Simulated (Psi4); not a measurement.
**SCAN/6-311+G(d,p) (sweep point 8) run of C2H4F2 (1,2-difluoroethane)**

Aim: the vertical ionisation energy of C2H4F2 (1,2-difluoroethane) at SCAN/6-311+G** (sweep point 8), from 2 runs. 

The results are computed with Psi4 1.11.

4 further runs of the same task are left out: 4 that didn't finish.

### 1 The system as given

C2H4F2: 8 atoms, total charge 0, spin state singlet. SMILES: `FCCF`. The shape is that of a PBE0-D4/def2-TZVP optimisation. This is one conformer, not always the lowest.

Bond lengths: F1–C2 1.378 Å, C2–C3 1.498 Å, C3–F4 1.378 Å, C2–H5 1.094 Å, C2–H6 1.095 Å, C3–H7 1.095 Å, C3–H8 1.094 Å. Some angles: F1–C2–C3 110.9°, C2–C3–F4 110.9°, F1–C2–H5 108.2°, F1–C2–H6 108.3°, C3–C2–H5 110.5°, C3–C2–H6 109.4°, C2–C3–H7 109.4°, C2–C3–H8 110.5°, F4–C3–H7 108.3°, F4–C3–H8 108.2°.

### 2 The energy at SCAN/6-311+G(d,p) (sweep point 8)

The input, c2h4f2.dat:

```
memory 1600 MB

molecule {
  0 1
  F     -2.48001987     1.46561489     1.65163953
  C     -0.21873580     1.35315729     0.36509509
  C      0.41177132    -1.31540056    -0.33519962
  F     -1.16809641    -2.17938335    -2.21636529
  H     -0.38017510     2.52815120    -1.32815621
  H      1.26658894     2.11263822     1.59088484
  H      2.36007896    -1.40306496    -1.02948500
  H      0.20860687    -2.56173163     1.30160556
  units bohr
  symmetry c1
}

set globals {
  puream true
  scf_type pk
  dft_radial_points 99
  dft_spherical_points 590
}

energy("scan/6-311+G**")
print_variables()
```

The run is started by

```sh
$ psi4 -i c2h4f2.dat -o c2h4f2.out -n 1
```

c2h4f2.out:

```text
[...]
  Running in c1 symmetry.
[...]
  Nuclear repulsion =  128.134632075241342
[...]
  Multiplicity = 1
[...]
  Nalpha       = 17
  Nbeta        = 17
[...]
    Number of basis functions: 112
[...]
   @RKS iter   1:  -278.06852437342559   -2.71904e-01   6.02433e-03 ADIIS/DIIS
[...]
   @RKS iter   8:  -278.28797091458591   -3.12457e-08   2.67488e-07 DIIS
[...]
    Orbital Energies [Eh]
    ---------------------
    Doubly Occupied:
       1A    -24.477676     2A    -24.477675     3A    -10.123565
       4A    -10.123399     5A     -1.175160     6A     -1.164598
       7A     -0.746339     8A     -0.613379     9A     -0.497360
      10A     -0.497252    11A     -0.470265    12A     -0.440386
      13A     -0.432555    14A     -0.364854    15A     -0.321484
      16A     -0.321131    17A     -0.304743
[...]
  @RKS Final Energy:  -278.28797091458591
   => Energetics <=
    Nuclear Repulsion Energy =            128.1346320752413419
    One-Electron Energy =                -638.2051555805983298
    Two-Electron Energy =                 265.0050689209888333
    DFT Exchange-Correlation Energy =     -33.2225163302177720
    Empirical Dispersion Energy =           0.0000000000000000
    VV10 Nonlocal Energy =                  0.0000000000000000
    Total Energy =                       -278.2879709145859124
[...]
 Multipole Moments:
 ------------------------------------------------------------------------------------
     Multipole            Electronic (a.u.)      Nuclear  (a.u.)        Total (a.u.)
 ------------------------------------------------------------------------------------
 L = 1.  Multiply by 2.5417464519 to convert [e a0] to [Debye]
 Dipole X            :         -3.3908202            4.4835203            1.0927001
 Dipole Y            :         -0.6634275            0.8772153            0.2137878
 Dipole Z            :         -0.5248924            0.6940443            0.1691520
 Magnitude           :                                                    1.1261931
[...]
```

Wall time 33 s (1 thread of Intel Xeon Platinum 8488C (Sapphire Rapids), shared host); peak memory 0.66 GiB.

### 3 The doublet cation, same level

The input, job.dat:

```
memory 1600 mb

molecule {
  1 2
  F     -2.48001987     1.46561489     1.65163953
  C     -0.21873580     1.35315729     0.36509509
  C      0.41177132    -1.31540056    -0.33519962
  F     -1.16809641    -2.17938335    -2.21636529
  H     -0.38017510     2.52815120    -1.32815621
  H      1.26658894     2.11263822     1.59088484
  H      2.36007896    -1.40306496    -1.02948500
  H      0.20860687    -2.56173163     1.30160556
  units bohr
  symmetry c1
}

set globals {
  reference            uks
  puream               true
  scf_type             pk
  dft_radial_points    99
  dft_spherical_points 590
  maxiter              100
}

energy('scan/6-311+G**')
print_variables()
```

The run is started by

```sh
$ psi4 job.dat job.out -n 1
```

job.out:

```text
[...]
  Running in c1 symmetry.
[...]
  Nuclear repulsion =  128.134632075241342
[...]
  Multiplicity = 2
[...]
  Nalpha       = 17
  Nbeta        = 16
[...]
    Number of basis functions: 112
[...]
   @UKS iter   1:  -277.69516012751700    1.01461e-01   5.00182e-03 DIIS/ADIIS
[...]
   @UKS iter  11:  -277.85051200978688   -1.72650e-07   5.99337e-07 DIIS
[...]
   @S^2 Observed:                7.522443353E-01
[...]
    Orbital Energies [Eh]
    ---------------------
    Alpha Occupied:
       1A    -24.804223     2A    -24.804221     3A    -10.423034
       4A    -10.422863     5A     -1.485202     6A     -1.474839
       7A     -1.047247     8A     -0.897421     9A     -0.787893
      10A     -0.784136    11A     -0.776538    12A     -0.727096
      13A     -0.720321    14A     -0.683297    15A     -0.620682
      16A     -0.609080    17A     -0.603218
    Alpha Virtual:
      18A     -0.220545    19A     -0.189845    20A     -0.167213
      21A     -0.130357    22A     -0.113041    23A     -0.109028
      24A     -0.094359    25A     -0.062478    26A     -0.036093
[...]
  @UKS Final Energy:  -277.85051200978688
   => Energetics <=
    Nuclear Repulsion Energy =            128.1346320752413419
    One-Electron Energy =                -628.2189296988718752
    Two-Electron Energy =                 255.0395110139319286
    DFT Exchange-Correlation Energy =     -32.8057254000882850
    Empirical Dispersion Energy =           0.0000000000000000
    VV10 Nonlocal Energy =                  0.0000000000000000
    Total Energy =                       -277.8505120097868826
[...]
 Multipole Moments:
 ------------------------------------------------------------------------------------
     Multipole            Electronic (a.u.)      Nuclear  (a.u.)        Total (a.u.)
 ------------------------------------------------------------------------------------
 L = 1.  Multiply by 2.5417464519 to convert [e a0] to [Debye]
 Dipole X            :         -2.9383651            4.4835203            1.5451552
 Dipole Y            :         -0.5748993            0.8772153            0.3023159
 Dipole Z            :         -0.4548583            0.6940443            0.2391860
 Magnitude           :                                                    1.5925167
[...]
```

It took 61 s on 1 thread of Intel Xeon Platinum 8488C (Sapphire Rapids), shared host; peak memory 0.66 GiB.

### 4 Summary of results

At SCAN/6-311+G** (sweep point 8):

```
                                          quantity          value
                      singlet C2H4F2: total energy  -278.28797 Eh
                     singlet C2H4F2: dipole moment         2.86 D
                       singlet C2H4F2: HOMO energy       -8.29 eV
                       singlet C2H4F2: LUMO energy        0.50 eV
                     singlet C2H4F2: HOMO–LUMO gap        8.79 eV
                      doublet cation: total energy  -277.85051 Eh
doublet cation: HOMO energy (highest over α and β)      -16.17 eV
 doublet cation: LUMO energy (lowest over α and β)      -15.52 eV
                              doublet cation: ⟨S²⟩          0.752
vertical ionisation energy (to the doublet cation)      11.904 eV
```

What this shows: Removing an electron at fixed nuclei costs 11.90 eV (1149 kJ/mol). −ε(HOMO) before ionisation, 8.29 eV, is 3.61 eV below this ionisation energy.
